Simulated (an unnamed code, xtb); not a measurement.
## AlBHS: which of two structures lies lower

Structure a is `[B]1[AlH][S]1`, a doublet and structure b is a doublet given by its coordinates. Both are isolated molecules in the gas phase, relaxed with B3LYP-D4/def2-TZVP.

a (Å):

```xyz
4

Al    1.7674    0.8098    0.4324
B     0.3367    2.2613    0.4158
S     1.7829    2.9585   -0.3206
H     2.9936   -0.1687    0.3543
```

b (Å):

```xyz
4

Al    0.7187    0.4292   -0.8830
B    -0.4948   -1.4474    0.5685
S    -1.3591   -0.0331    0.1400
H     0.5774   -1.9435    0.4308
```

Close contacts (Å): Al1–B2 2.66, Al1–S3 2.36, B2–S3 1.71, B2–H4 1.19.

Runs give these differences E(b) − E(a): GFN2-xTB +0.621 eV; HF/STO-3G −1.734 eV (at GFN2-xTB geometries); r2SCAN-D4/def2-SVP −0.698 eV (at GFN2-xTB geometries).

Estimate E(b) − E(a) at the level CCSD(T)/def2-TZVP.

Calculated at CCSD(T)/def2-TZVP: E(b) − E(a) = −0.854 eV, so structure b lies lower.

How the difference moves with the method:

```csv
level,geometry,E(b) − E(a) (eV),departure from the last row (eV),"job, with rough time for the two"
GFN2-xTB,GFN2-xTB,+0.621,+1.475,optimisation
HF/STO-3G,GFN2-xTB,−1.734,−0.880,"single point, 0.38 s"
r2SCAN-D4/def2-SVP,GFN2-xTB,−0.698,+0.157,"single point, 3.2 s"
B3LYP-D4/def2-TZVP,B3LYP-D4/def2-TZVP,−1.007,−0.153,"optimisation, 55 s"
HF/def2-TZVP,B3LYP-D4/def2-TZVP,−0.936,−0.082,part of the CCSD(T) run
MP2/def2-TZVP,B3LYP-D4/def2-TZVP,−0.808,+0.046,part of the CCSD(T) run
CCSD(T)/def2-TZVP,B3LYP-D4/def2-TZVP,−0.854,,"single point, 17 s"
```

GFN2-xTB puts the two in the other order. The largest departure from CCSD(T)/def2-TZVP is that of GFN2-xTB, 1.475 eV.

With harmonic frequencies from B3LYP-D4/def2-TZVP (ideal gas, rigid rotor, one conformer each, 600 K, 1 atm): on the last row, ΔE + ΔZPE = −0.814, ΔH = −0.812, ΔG = −0.837 eV.

Open shells are spin-unrestricted, with notable spin contamination under HF/STO-3G. The correlated steps freeze 11 core orbitals. Run with the unnamed code, xtb 6.7.1; the last row on 2 threads of Arm Neoverse V1 on a shared host.
